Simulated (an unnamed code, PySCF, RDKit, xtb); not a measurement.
# SiO2: from the formula to a structure

Only the formula SiO2 is given. Aim: find the structure of lowest free energy at 298.15 K, then its properties.

The funnel: GFN2-xTB relaxations, single points with a density functional, relaxations at r2SCAN-D4/def2-SVP, harmonic vibrations, and a last energy at a higher level. All values are calculated.

4 further runs of the same task are left out: 4 set aside as unsound or not needed.

### Step 1. Candidates

All bonding patterns within simple valence rules are listed by program: one Lewis structure each, at most two rings and one unusual centre or charged pair. O–O, O–halogen and N–halogen bonds and N–N–N chains are not drawn. That gives 1 candidate.

```tsv
label	SMILES	spin
c656	O=[Si]=O	singlet
```

Candidates are built by distance geometry, with a force field where one applies, in up to four conformers (letters a to d). 1 start with atoms placed at random is added, to find patterns that the rules miss.

### Step 2. First filter: tight binding

All 2 starts are relaxed the same way. One of them, c656a (enumerated, embedded by distance geometry and UFF), in full:

start.xyz reads:

```xyz
3
c656a
O     -1.489776     0.435000     2.231230
O     -0.282711    -1.485719     0.100350
Si    -0.865172    -0.515536     1.124096
```

Launch:

```console
$ xtb start.xyz --gfn 2 --opt
```

Log (excerpt; [...] marks lines left out):

```text
* xtb version 6.7.1
[...]
          :  # basis functions                  18          :
[...]
          :  # electrons                        16          :
[...]
          :  Hamiltonian                  GFN2-xTB          :
[...]
          :  net charge                          0          :
          :  unpaired electrons                  0          :
[...]
   *** convergence criteria satisfied after 12 iterations ***
[...]
   *** GEOMETRY OPTIMIZATION CONVERGED AFTER 7 ITERATIONS ***
[...]
   *** convergence criteria satisfied after 3 iterations ***
[...]
         ::                     SUMMARY                     ::
         :::::::::::::::::::::::::::::::::::::::::::::::::::::
         :: total energy              -9.967178596344 Eh    ::
         :: gradient norm              0.000150961184 Eh/a0 ::
         :: HOMO-LUMO gap              7.869974832552 eV    ::
         ::.................................................::
         :: SCC energy               -10.050613657734 Eh    ::
         :: -> isotropic ES            0.031015169942 Eh    ::
         :: -> anisotropic ES          0.016469440846 Eh    ::
         :: -> anisotropic XC         -0.037480743427 Eh    ::
         :: -> dispersion             -0.001085065106 Eh    ::
         :: repulsion energy           0.083435061390 Eh    ::
         :: add. restraining           0.000000000000 Eh    ::
         :: total charge              -0.000000000000 e     ::
         :::::::::::::::::::::::::::::::::::::::::::::::::::::
[...]
         8        2.0000           -0.4940360             -13.4434 (HOMO)
         9                         -0.2048198              -5.5734 (LUMO)
[...]
     #   Z          covCN         q      C6AA      α(0)
     1   8          0.771    -0.244    18.838     5.817
     2   8          0.771    -0.244    18.837     5.817
     3  14          1.542     0.489   183.979    28.899
[...]
     #   Z sym  total        # sym  WBO       # sym  WBO       # sym  WBO
 ---------------------------------------------------------------------------
     1   8      2.430 --     3      2.316     2      0.114
     2   8      2.430 --     3      2.316     1      0.114
     3  14      4.633 --     2      2.316     1      2.316
 ---------------------------------------------------------------------------
[...]
molecular dipole:
                 x           y           z       tot (Debye)
 q only:       -0.000      -0.000       0.000
   full:       -0.000      -0.001       0.001       0.003
molecular quadrupole (traceless):
[...]
          | TOTAL ENERGY               -9.967178596344 Eh   |
          | GRADIENT NORM               0.000150961184 Eh/α |
          | HOMO-LUMO GAP               7.869974832552 eV   |
           -------------------------------------------------
[...]
```

### Step 3. What the search left

2 of the 2 relaxations converged; 1 ended on a minimum already found. 1 distinct structure remains:

```tsv
label	start	SMILES after	spin	energy (kcal/mol)
c119	random and drawn	O=[Si]=O	singlet	0.0
```

### Step 4. Single points on the low minima

A choice of the minima (the low ones first, few conformers of a pattern, up to a cap) and the lowest that fell apart get a single point at r2SCAN-D4/def2-SVP on the tight-binding geometry, and one at HF/STO-3G for comparison. The lowest singlets are also tried as triplets at the same geometry (label ending in t). The first, c119:

input.yaml reads:

```yaml
crystal:
  periodic: [false, false, false]
  atoms:
    - symbol: O
      position_ang: [-0.584407, -0.886594, 1.284158]
    - symbol: O
      position_ang: [1.377154, 0.165765, -0.700424]
    - symbol: Si
      position_ang: [0.396173, -0.360192, 0.291776]
basis:
  gaussian:
    orbitals: def2-SVP
hamiltonian:
  xc: r2scan
  dispersion: d4
scf:
  lower_state_search: off
output:
  orbitals: {seedname: orbitals}
```

Launch:

```console
$ dft run input.yaml --threads 1 --pin off --max-ram 2610MiB --events-out events.jsonl --progress --plain --runs-dir runs
```

Log (excerpt; [...] marks lines left out):

```text
Warning: RAYON_NUM_THREADS=1 ignored (pool sized by the plan → 1); use --threads N
Functional definition: r2SCAN
  name "r2SCAN"
[...]
482 factors; their error is unknown
[...]
mean field -11962.72085072 eV, -439.6218826407 hartree, gradient 1.2e-6 eV, S^2 0.000000; 0 other end points of the search recorded, 0 dependent functions left out
reference -11962.72085684 eV, -439.6218828653 hartree; 15, 15 occupied and 31, 31 virtual orbitals, 482 factors
Total energy: -11962.73089730 eV, -439.6222518457 hartree
Checks for a lower state left out: stability, starts, cluster_reference, orbital_swaps, neighbouring_geometries, increment
```

Wall time 0.74 s (1 thread of Arm Neoverse V2, shared host).

Relative energies in kcal/mol, each column from its lowest structure that stays in one piece:

```tsv
label	SMILES	spin	GFN2-xTB	HF/STO-3G	r2SCAN-D4/def2-SVP
c119	O=[Si]=O	singlet	0.0	0.0	0.0
c119t	O=[Si]=O	triplet	–	–	91.0
```

### Step 5. Relaxing the best candidates

2 candidates are relaxed at r2SCAN-D4/def2-SVP (chosen among the lowest in one piece, with other spins of them). The first, c119:

input.yaml reads:

```yaml
crystal:
  periodic: [false, false, false]
  atoms:
    - {symbol: O, position_ang: [-0.584407, -0.886594, 1.284158]}
    - {symbol: O, position_ang: [1.377154, 0.165765, -0.700424]}
    - {symbol: Si, position_ang: [0.396173, -0.360192, 0.291776]}
basis:
  gaussian: {orbitals: def2-SVP}
scf: {lower_state_search: off}
hamiltonian: {xc: r2scan, dispersion: d4}
relax: {f_tol: 0.003}
```

Launch:

```console
$ dft run input.yaml --threads 1 --pin off --max-ram 2610MiB --events-out events.jsonl --progress --plain --runs-dir runs
```

Log (excerpt; [...] marks lines left out):

```text
Warning: RAYON_NUM_THREADS=1 ignored (pool sized by the plan → 1); use --threads N
[...]
[... 2 set-up lines as earlier in the session ...]
[...]
482 factors; their error is unknown
[...]
mean field -11962.72085072 eV, -439.6218826407 hartree, gradient 1.3e-6 eV, S^2 0.000000; 0 other end points of the search recorded, 0 dependent functions left out
[...]
reference -11962.72085684 eV, -439.6218828653 hartree; 15, 15 occupied and 31, 31 virtual orbitals, 482 factors
relax step   1: F+E_penalty+E_count = -11962.73089119 eV  Δ(F+E_penalty+E_count) = +0.000e0 eV  max|allowed force component| = 1.448e0 eV/Å  Δτ_max = 0.0000 Å  (15 SCF iters, accepted)
[...]
relax step   3: F+E_penalty+E_count = -11962.80350728 eV  Δ(F+E_penalty+E_count) = -1.596e-2 eV  max|allowed force component| = 4.121e-2 eV/Å  Δτ_max = 0.0154 Å  (18 SCF iters, accepted)
[...]
relax step   4: F+E_penalty+E_count = -11962.80357376 eV  Δ(F+E_penalty+E_count) = -6.648e-5 eV  max|allowed force component| = 6.068e-4 eV/Å  Δτ_max = 0.0011 Å  (13 SCF iters, accepted)
Total energy: -11962.80357985 eV, -439.6249228799 hartree
Atom 0 at    -0.607142    -0.898745     1.307119 Å, force    -0.000076     0.000415    -0.000329 eV/Å
Atom 1 at     1.399835     0.177979    -0.723412 Å, force    -0.000490     0.000192     0.000091 eV/Å
Atom 2 at     0.396227    -0.360255     0.291803 Å, force     0.000566    -0.000607     0.000238 eV/Å
Dipole moment:    -0.000122     0.000130    -0.000051 e Å
Checks for a lower state left out: stability, starts, cluster_reference, orbital_swaps, neighbouring_geometries, increment
```

Wall time 2.9 s (1 thread of Arm Neoverse V2, shared host).

Energy change by step (eV): 0.0000, -0.0567, -0.0726, -0.0727.

After the run. Bond lengths: O1–Si3 1.526 Å, O2–Si3 1.526 Å. Angles: O1–Si3–O2 180.0°.

### Step 6. The relaxed candidates

```tsv
label	spin	r2SCAN-D4/def2-SVP (kcal/mol)	r2SCAN-D4/def2-SVP, relaxed (kcal/mol)	time
c119	singlet	0.0	0.0	2.9 s
c119t	triplet	91.0	46.1	2.3 min
```

c119: Bond lengths: O1–Si3 1.526 Å, O2–Si3 1.526 Å. Angles: O1–Si3–O2 180.0°.

c119t: Bond lengths: O1–Si3 1.601 Å, O2–Si3 1.601 Å. Angles: O1–Si3–O2 111.8°.

### Step 7. Are they minima? Harmonic frequencies

The lowest few in one piece go on as finalists. Harmonic vibrations at r2SCAN-D4/def2-SVP test each finalist and give the zero-point energy and the thermal terms. The first, c119:

input.yaml reads:

```yaml
crystal:
  periodic: [false, false, false]
  atoms:
    - {symbol: O, position_ang: [0.000000, 0.000000, -1.525643]}
    - {symbol: O, position_ang: [0.000000, 0.000000, 1.525643]}
    - {symbol: Si, position_ang: [0.000000, 0.000000, 0.000000]}
basis:
  gaussian: {orbitals: def2-SVP}
hamiltonian: {xc: {name: r2SCAN}, dispersion: d4}
scf: {lower_state_search: off}
phonons: {}
```

Launch:

```console
$ dft run input.yaml --threads 1 --pin off --max-ram 2610MiB --events-out events.jsonl --progress --plain --runs-dir runs
```

Log (excerpt; [...] marks lines left out):

```text
Warning: RAYON_NUM_THREADS=1 ignored (pool sized by the plan → 1); use --threads N
[... 2 set-up lines as earlier in the session ...]
[...]
482 factors; their error is unknown
[...]
mean field -11962.79359249 eV, -439.6245558514 hartree, gradient 1.2e-7 eV, S^2 0.000000; 0 other end points of the search recorded, 0 dependent functions left out
[...]
reference -11962.79359858 eV, -439.6245560752 hartree; 15, 15 occupied and 31, 31 virtual orbitals, 482 factors
[...]
482 factors; their error is unknown
mean field -11962.79358880 eV, -439.6245557155 hartree, gradient 9.2e-7 eV, S^2 0.000000; 0 other end points of the search recorded, 0 dependent functions left out
[...]
reference -11962.79359489 eV, -439.6245559394 hartree; 15, 15 occupied and 31, 31 virtual orbitals, 482 factors
[...]
482 factors; their error is unknown
[...]
reference -11962.79324092 eV, -439.6245429312 hartree; 15, 15 occupied and 31, 31 virtual orbitals, 482 factors
[...]
482 factors; their error is unknown
mean field -11962.79323483 eV, -439.6245427074 hartree, gradient 2.4e-6 eV, S^2 0.000000; 0 other end points of the search recorded, 0 dependent functions left out
[...]
reference -11962.79324092 eV, -439.6245429312 hartree; 15, 15 occupied and 31, 31 virtual orbitals, 482 factors
Total energy: -11962.80357993 eV, -439.6249228828 hartree
Atom 0 at     0.000000     0.000000    -1.525643 Å, force    -0.000000     0.000000     0.000327 eV/Å
Atom 1 at     0.000000     0.000000     1.525643 Å, force     0.000000     0.000000    -0.000327 eV/Å
Atom 2 at     0.000000     0.000000     0.000000 Å, force    -0.000000    -0.000000    -0.000000 eV/Å
Dipole moment:    -0.000000    -0.000000    -0.000000 e Å
Vibrations: 293.37 293.37 984.53 1442.52 cm⁻¹, zero-point energy 0.186832 eV
Checks for a lower state left out: stability, starts, cluster_reference, orbital_swaps, neighbouring_geometries, increment
```

Wall time 8.7 s (1 thread of Arm Neoverse V2, shared host).

### Step 8. Thermal terms of the finalists

At 298.15 K and 1 atm, ideal gas, rigid rotor and harmonic oscillator:

```tsv
label	SMILES	spin	point group	lowest mode (cm⁻¹)	zero-point (kcal/mol)	G − E (kcal/mol)
c119	O=[Si]=O	singlet	D∞h	293	4.3	-9.6
c119t	O=[Si]=O	triplet	C2v	266	2.9	-13.2
```

### Step 9. Last filter: a higher level

Each finalist gets a single point at CCSD(T)/def2-TZVPP.

c119, CCSD(T)/def2-TZVPP:

input.yaml reads:

```yaml
basis:
  gaussian: {orbitals: def2-TZVPP}
crystal:
  periodic: [false, false, false]
  atoms:
    - {symbol: O, position_ang: [0.000000, 0.000000, -1.525643]}
    - {symbol: O, position_ang: [0.000000, 0.000000, 1.525643]}
    - {symbol: Si, position_ang: [0.000000, 0.000000, 0.000000]}
correlation: {method: ccsd_t, frozen_orbitals: {Si: 5, O: 1}}
```

Launch:

```console
$ dft run input.yaml --threads 1 --pin off --max-ram 2610MiB --events-out events.jsonl --progress --plain --runs-dir runs
```

Log (excerpt; [...] marks lines left out):

```text
Warning: RAYON_NUM_THREADS=1 ignored (pool sized by the plan → 1); use --threads N
Functional definition: HF
  name "HF"
[...]
657 factors; integrals over basis functions are off by at most 1.5e-3 eV
[...]
mean field -11938.30527607 eV, -438.7246268216 hartree, gradient 4.8e-6 eV, S^2 0.000000; 0 other end points of the search recorded, 0 dependent functions left out
7 core orbitals not correlated: weight in the atoms' cores, before any rotation towards them, 1.000 or more for the frozen orbitals, at most 0.000 for the correlated occupied ones
reference -11938.30527607 eV, -438.7246268216 hartree; 8, 8 occupied and 89, 89 virtual orbitals, 657 factors
second order -16.03154998 eV of doubles, -0.00000000 eV of singles
cycle   1  -14.95361183 eV  change     1.1e0 eV  update   1.5e-1
[...]
cycle  11  -15.67206712 eV  change   -2.8e-6 eV  update   4.4e-6
perturbative correction -0.80499617 eV, -0.0295830635 hartree
Total energy: -11954.78233936 eV, -439.3301477289 hartree
```

Run time: 2.7 s. Hardware: 1 thread of Arm Neoverse V2, shared host.

### Step 10. c119t at CCSD(T)/def2-TZVPP

input.yaml reads:

```yaml
crystal:
  periodic: [false, false, false]
  atoms:
    - {symbol: O, position_ang: [-0.279689, -1.038314, 1.256480]}
    - {symbol: O, position_ang: [1.464395, -0.102591, -0.508107]}
    - {symbol: Si, position_ang: [0.004214, 0.059883, 0.127137]}
basis:
  gaussian: {orbitals: def2-TZVPP}
correlation: {method: ccsd_t, frozen_orbitals: {Si: 5, O: 1}}
magnetization: {spin_polarized: true, initial_magnetization: 2}
scf: {omitted_lower_state_checks: [cluster_reference]}
```

Launch:

```console
$ dft run input.yaml --threads 1 --pin off --max-ram 2610MiB --events-out events.jsonl --progress --plain --runs-dir runs
```

Log (excerpt; [...] marks lines left out):

```text
Warning: RAYON_NUM_THREADS=1 ignored (pool sized by the plan → 1); use --threads N
[... 2 set-up lines as earlier in the session ...]
[...]
653 factors; integrals over basis functions are off by at most 9.0e-4 eV
[...]
mean field -11937.29849532 eV, -438.6876283115 hartree, gradient 5.5e-6 eV, S^2 2.031876; 13 other end points of the search recorded, 0 dependent functions left out
7 core orbitals not correlated: weight in the atoms' cores, before any rotation towards them, 1.000 or more for the frozen orbitals, at most 0.000 for the correlated occupied ones
reference -11937.29849532 eV, -438.6876283115 hartree; 9, 7 occupied and 88, 90 virtual orbitals, 653 factors
second order -12.90572654 eV of doubles, -0.00000000 eV of singles
cycle   1  -13.24846798 eV  change   -3.4e-1 eV  update   1.3e-1
[...]
cycle  17  -14.21679253 eV  change    6.1e-6 eV  update   8.6e-6
perturbative correction -0.68531266 eV, -0.0251847759 hartree
Total energy: -11952.20060052 eV, -439.2352705765 hartree
Checks for a lower state left out: cluster_reference
```

It took 14 s on 1 thread of Arm Neoverse V2, shared host; peak memory 0.53 GiB.

### Step 11. Putting it together

Energies in kcal/mol from c119; G adds the thermal terms to the CCSD(T)/def2-TZVPP energy. The columns left of the relaxed level are at the tight-binding geometries.

```tsv
label	SMILES	spin	r2SCAN-D4/def2-SVP	r2SCAN-D4/def2-SVP, relaxed	HF/def2-TZVPP	MP2/def2-TZVPP	CCSD(T)/def2-TZVPP	G	share at equilibrium	T1
c119	O=[Si]=O	singlet	0.0	0.0	0.0	0.0	0.0	0.0	100.0 %	0.025
c119t	O=[Si]=O	triplet	91.0	46.1	23.2	95.3	59.5	55.9	< 0.1 %	0.084
```

Lowest found: c119, `O=[Si]=O`, a singlet of point group D∞h. Bond lengths: O1–Si3 1.526 Å, O2–Si3 1.526 Å. Angles: O1–Si3–O2 180.0°.

```xyz
3

O     0.0000    0.0000   -1.5256
O     0.0000    0.0000    1.5256
Si    0.0000    0.0000    0.0000
```

### Step 12. Density, orbitals and dipole (PBE0/def2-TZVPD)

input.yaml reads:

```yaml
crystal:
  periodic: [false, false, false]
  atoms:
    - symbol: O
      position_ang: [0.000000, 0.000000, -1.525643]
    - symbol: O
      position_ang: [0.000000, 0.000000, 1.525643]
    - symbol: Si
      position_ang: [0.000000, 0.000000, 0.000000]
basis:
  gaussian: {orbitals: def2-TZVPD}
hamiltonian: {xc: {name: PBE0}}
output: {forces: true, orbitals: {seedname: orbitals}}
```

Launch:

```console
$ dft run input.yaml --threads 1 --pin off --max-ram 2610MiB --events-out events.jsonl --progress --plain --runs-dir runs
```

Log (excerpt; [...] marks lines left out):

```text
Warning: RAYON_NUM_THREADS=1 ignored (pool sized by the plan → 1); use --threads N
Functional definition: PBE0
  name "PBE0"
[...]
664 factors; their error is unknown
[...]
mean field -11965.93948437 eV, -439.7401652456 hartree, gradient 1.5e-5 eV, S^2 0.000000; 0 other end points of the search recorded, 0 dependent functions left out
[...]
reference -11965.93952155 eV, -439.7401666117 hartree; 15, 15 occupied and 108, 108 virtual orbitals, 664 factors
Total energy: -11965.93952155 eV, -439.7401666117 hartree
Atom 0 at     0.000000     0.000000    -1.525643 Å, force    -0.000000     0.000000     1.113778 eV/Å
Atom 1 at     0.000000     0.000000     1.525643 Å, force    -0.000000     0.000000    -1.113778 eV/Å
Atom 2 at     0.000000     0.000000     0.000000 Å, force     0.000000    -0.000000    -0.000000 eV/Å
Dipole moment:     0.000000     0.000000     0.000000 e Å
```

Run time: 1.9 s. Hardware: 1 thread of Arm Neoverse V2, shared host.

### Step 13. Frequencies after a tight-binding relaxation (GFN2-xTB)

start.xyz reads:

```xyz
3
c119
O      0.000000     0.000000    -1.525643
O      0.000000     0.000000     1.525643
Si     0.000000     0.000000     0.000000
```

Launch:

```console
$ xtb start.xyz --gfn 2 --ohess tight
```

Log (excerpt; [...] marks lines left out):

```text
* xtb version 6.7.1
[...]
          :  # basis functions                  18          :
[...]
          :  # electrons                        16          :
[...]
          :  Hamiltonian                  GFN2-xTB          :
[...]
          :  net charge                          0          :
          :  unpaired electrons                  0          :
[...]
   *** convergence criteria satisfied after 12 iterations ***
[...]
   *** GEOMETRY OPTIMIZATION CONVERGED AFTER 5 ITERATIONS ***
[...]
   *** convergence criteria satisfied after 3 iterations ***
[...]
         ::                     SUMMARY                     ::
         :::::::::::::::::::::::::::::::::::::::::::::::::::::
         :: total energy              -9.967178625961 Eh    ::
         :: gradient norm              0.000048719328 Eh/a0 ::
         :: HOMO-LUMO gap              7.870732028371 eV    ::
         ::.................................................::
         :: SCC energy               -10.050653379173 Eh    ::
         :: -> isotropic ES            0.031012953686 Eh    ::
         :: -> anisotropic ES          0.016468245029 Eh    ::
         :: -> anisotropic XC         -0.037478419764 Eh    ::
         :: -> dispersion             -0.001085070282 Eh    ::
         :: repulsion energy           0.083474753212 Eh    ::
         :: add. restraining           0.000000000000 Eh    ::
         :: total charge               0.000000000000 e     ::
         :::::::::::::::::::::::::::::::::::::::::::::::::::::
[...]
         8        2.0000           -0.4940398             -13.4435 (HOMO)
         9                         -0.2047957              -5.5728 (LUMO)
[...]
     #   Z          covCN         q      C6AA      α(0)
     1   8          0.771    -0.244    18.838     5.817
     2   8          0.771    -0.244    18.838     5.817
     3  14          1.542     0.489   183.980    28.899
[...]
molecular dipole:
                 x           y           z       tot (Debye)
 q only:       -0.000       0.000      -0.000
   full:        0.000       0.000       0.000       0.000
molecular quadrupole (traceless):
[...]
          | TOTAL ENERGY               -9.967178625961 Eh   |
          | TOTAL ENTHALPY             -9.955007535741 Eh   |
          | TOTAL FREE ENERGY          -9.981012318303 Eh   |
          | GRADIENT NORM               0.000048732789 Eh/α |
[...]
```

(Continued in part 2 of 2.)
